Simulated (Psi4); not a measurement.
# C3H2N (SMILES C=[C]C#N) at UBP86/cc-pVDZ (sweep point 1), part 2 of 2

Psi4 1.11. Earlier steps stand in the parts before.

### 3 The singlet anion, same level

The input, calc.py:

```python
import psi4

psi4.set_memory(1600000000)
psi4.set_num_threads(1)
psi4.core.set_output_file('output.dat', False)

geom = psi4.geometry("""
-1 1
C     -0.97266093     1.71723192    -0.56701232
C      0.19216625    -0.31426145     0.11550006
C      1.36734913    -2.40760557     0.79561249
N      2.40972206    -4.25721281     1.40442556
H     -2.25474562     1.76353021    -2.16390649
H     -0.74183089     3.49829880     0.41536180
units bohr
symmetry c1
""")

psi4.set_options({
    'puream': True,
    'scf_type': 'pk',
    'dft_radial_points': 99,
    'dft_spherical_points': 590,
})

e_tot, wfn = psi4.energy("bp86/cc-pVDZ", molecule=geom, return_wfn=True)
print(f'bp86/cc-pVDZ energy: {e_tot:.10f} Eh')
```

Started as:

```bash
$ python calc.py
```

output.dat:

```text
=> Loading Basis Set <=

    Name: CC-PVDZ
    Role: ORBITAL
    Keyword: BASIS

         ---------------------------------------------------------
                                   SCF
                              RKS Reference
                        1 Threads,   1525 MiB Core
         ---------------------------------------------------------

  ==> Geometry <==

    Molecular point group: c1
    Full point group: C1

    Geometry (in Bohr), charge = -1, multiplicity = 1:

       Center              X                  Y                   Z               Mass
    ------------   -----------------  -----------------  -----------------  -----------------
         C           -1.698663837501     2.993054913112    -0.990576163524    12.000000000000
         C           -0.533836657501     0.961561543112    -0.308063783524    12.000000000000
         C            0.641346222499    -1.131782576888     0.372048646476    12.000000000000
         N            1.683719152499    -2.981389816888     0.980861716476    14.003074004430
         H           -2.980748527501     3.039353203112    -2.587470333524     1.007825032230
         H           -1.467833797501     4.774121793112    -0.008202043524     1.007825032230

  Running in c1 symmetry.

  Rotational constants: A =      9.99257  B =      0.14566  C =      0.14357 [cm^-1]
  Rotational constants: A = 299569.76897  B =   4366.75671  C =   4304.02180 [MHz]
  Nuclear repulsion =   83.080456642361654

  Charge       = -1
  Multiplicity = 1
  Electrons    = 28
  Nalpha       = 14
  Nbeta        = 14

  ==> Algorithm <==

  SCF Algorithm Type is PK.
  DIIS enabled.
  MOM disabled.
  Fractional occupation disabled.
  Guess Type is SAD.
  Energy threshold   = 1.00e-06
  Density threshold  = 1.00e-06
  Integral threshold = 1.00e-12

  ==> Primary Basis <==

  Basis Set: CC-PVDZ
    Blend: CC-PVDZ
    Number of shells: 30
    Number of basis functions: 66
    Number of Cartesian functions: 70
    Spherical Harmonics?: true
    Max angular momentum: 2

  ==> DFT Potential <==

   => LibXC <=

    Version 7.1.2

   => Composite Functional: BP86 <=

    BP86 GGA Exchange-Correlation Functional

    Deriv               =              1
    GGA                 =           TRUE
    Meta                =          FALSE

    Exchange Hybrid     =          FALSE
    MP2 Hybrid          =          FALSE

   => Exchange Functionals <=

    1.0000     XC_GGA_X_B88

   => Correlation Functionals <=

    1.0000     XC_GGA_C_P86

   => LibXC Density Thresholds  <==

    XC_GGA_C_P86:  1.00E-15
    XC_GGA_X_B88:  1.00E-15

   => Molecular Quadrature <=

    Radial Scheme          =       TREUTLER
    Pruning Scheme         =           NONE
    Nuclear Scheme         =       TREUTLER

    Blocking Scheme        =         OCTREE
    BS radius alpha        =              1
    Pruning alpha          =              1
    Radial Points          =             99
    Spherical Points       =            590
    Total Points           =         331577
    Total Blocks           =           2441
    Max Points             =            256
    Max Functions          =             66
    Weights Tolerance      =       1.00E-15

  ==> Integral Setup <==

  Using in-core PK algorithm.
   Calculation information:
      Number of atoms:                   6
      Number of AO shells:              30
      Number of primitives:             98
      Number of atomic orbitals:        70
      Number of basis functions:        66

      Integral cutoff                 1.00e-12
      Number of threads:                 1

  Performing in-core PK
  Using 4890732 doubles for integral storage.
  We computed 104803 shell quartets total.
  Whereas there are 108345 unique shell quartets.

  ==> DiskJK: Disk-Based J/K Matrices <==

    J tasked:                  Yes
    K tasked:                   No
    wK tasked:                  No
    Memory [MiB]:              580
    Schwarz Cutoff:          1E-12

  Cached 100.0% of DFT collocation blocks in 0.551 [GiB].

  Minimum eigenvalue in the overlap matrix is 4.5698868150E-04.
  Reciprocal condition number of the overlap matrix is 1.0211554342E-04.
    Using symmetric orthogonalization.

  ==> Pre-Iterations <==

  SCF Guess: Superposition of Atomic Densities via on-the-fly atomic UHF (no occupation information).

   -------------------------
    Irrep   Nso     Nmo
   -------------------------
     A         66      66
   -------------------------
    Total      66      66
   -------------------------

  ==> Iterations <==

                        Total Energy        Delta E     RMS |[F,P]|

   @RKS iter SAD:  -169.64603864276805   -1.69646e+02   0.00000e+00
   @RKS iter   1:  -169.74365872945967   -9.76201e-02   1.28479e-02 ADIIS/DIIS
   @RKS iter   2:  -168.48214926463058    1.26151e+00   2.03330e-02 ADIIS/DIIS
   @RKS iter   3:  -169.86462483921642   -1.38248e+00   1.01578e-02 ADIIS/DIIS
   @RKS iter   4:  -170.17243383230675   -3.07809e-01   3.31760e-03 ADIIS/DIIS
   @RKS iter   5:  -170.17369927926842   -1.26545e-03   3.40782e-03 ADIIS/DIIS
   @RKS iter   6:  -170.19581438305718   -2.21151e-02   1.19339e-03 ADIIS/DIIS
   @RKS iter   7:  -170.19847122273819   -2.65684e-03   3.39801e-04 ADIIS/DIIS
   @RKS iter   8:  -170.19881445050382   -3.43228e-04   3.57102e-05 DIIS
   @RKS iter   9:  -170.19881842940472   -3.97890e-06   3.62234e-06 DIIS
   @RKS iter  10:  -170.19881846107501   -3.16703e-08   6.51637e-07 DIIS
  Energy and wave function converged.

  ==> Post-Iterations <==

   Electrons on quadrature grid:
      Ntotal   =   27.9999999751 ; deviation = -2.489e-08

    Orbital Energies [Eh]
    ---------------------

    Doubly Occupied:

       1A    -13.748677     2A     -9.713685     3A     -9.705945
       4A     -9.668135     5A     -0.575188     6A     -0.476053
       7A     -0.365555     8A     -0.218561     9A     -0.186493
      10A     -0.101402    11A     -0.075096    12A     -0.074550
      13A     -0.018474    14A      0.089734

    Virtual:

      15A      0.149907    16A      0.235246    17A      0.269131
      18A      0.352727    19A      0.354513    20A      0.385929
      21A      0.460623    22A      0.511989    23A      0.619074
      24A      0.639943    25A      0.656483    26A      0.689225
      27A      0.700370    28A      0.738732    29A      0.790009
      30A      0.821158    31A      0.831031    32A      0.913243
      33A      0.942930    34A      1.034217    35A      1.073991
      36A      1.078876    37A      1.099103    38A      1.161634
      39A      1.216094    40A      1.231605    41A      1.241488
      42A      1.288130    43A      1.435021    44A      1.452751
      45A      1.488359    46A      1.492143    47A      1.625284
      48A      1.638312    49A      1.724333    50A      1.806141
      51A      1.850577    52A      1.859390    53A      1.937253
      54A      2.018892    55A      2.081339    56A      2.107594
      57A      2.231063    58A      2.291748    59A      2.429905
      60A      2.666465    61A      2.678499    62A      2.753011
      63A      2.917292    64A      2.983176    65A      3.192248
      66A      3.263680

    Final Occupation by Irrep:
              A
    DOCC [    14 ]
    NA   [    14 ]
    NB   [    14 ]

  @RKS Final Energy:  -170.19881846107501

   => Energetics <=

    Nuclear Repulsion Energy =             83.0804566423616535
    One-Electron Energy =                -399.5463926126670913
    Two-Electron Energy =                 170.4141205943952286
    DFT Exchange-Correlation Energy =     -24.1470030851647977
    Empirical Dispersion Energy =           0.0000000000000000
    VV10 Nonlocal Energy =                  0.0000000000000000
    Total Energy =                       -170.1988184610750068

Computation Completed

Properties will be evaluated at   0.000000,   0.000000,   0.000000 [a0]

Properties computed using the SCF density matrix

 Multipole Moments:

 ------------------------------------------------------------------------------------
     Multipole            Electronic (a.u.)      Nuclear  (a.u.)        Total (a.u.)
 ------------------------------------------------------------------------------------

 L = 1.  Multiply by 2.5417464519 to convert [e a0] to [Debye]
 Dipole X            :          1.8565630           -2.2094739           -0.3529109
 Dipole Y            :         -3.2601492            3.8807496            0.6206004
 Dipole Z            :          1.0816545           -1.2891882           -0.2075337
 Magnitude           :                                                    0.7434791

 ------------------------------------------------------------------------------------

	total time  =         10 seconds =       0.17 minutes
```

On the terminal:

```text
bp86/cc-pVDZ energy: -170.1988184611 Eh
```

Run time: 12 s. Hardware: 1 thread of AMD EPYC 7R43 (Zen 3), shared host; peak memory 0.83 GiB.

### 4 What came out

This closing draws on all 2 parts.

Level: UBP86/cc-pVDZ (sweep point 1).

| quantity | value |
| --- | --- |
| doublet C3H2N: total energy | -170.16588 Eh |
| doublet C3H2N: dipole moment | 3.59 D |
| doublet C3H2N: HOMO energy (highest over α and β) | -5.64 eV |
| doublet C3H2N: LUMO energy (lowest over α and β) | -4.20 eV |
| doublet C3H2N: ⟨S²⟩ | 0.762 |
| singlet anion: total energy | -170.19882 Eh |
| singlet anion: HOMO energy | 2.44 eV |
| singlet anion: LUMO energy | 4.08 eV |
| singlet anion: HOMO–LUMO gap (to an unbound level, set by the basis) | 1.64 eV |
| vertical electron affinity (to the singlet anion) | 0.896 eV |

**Reading.** At fixed nuclei the extra electron is bound by 0.90 eV (86.5 kJ/mol). The basis has no diffuse functions, so the error can be as large as this value. The HOMO (singlet anion) lies at positive energy, 2.44 eV, as semi-local functionals often give for anions; only total energies tell whether the electron is bound.
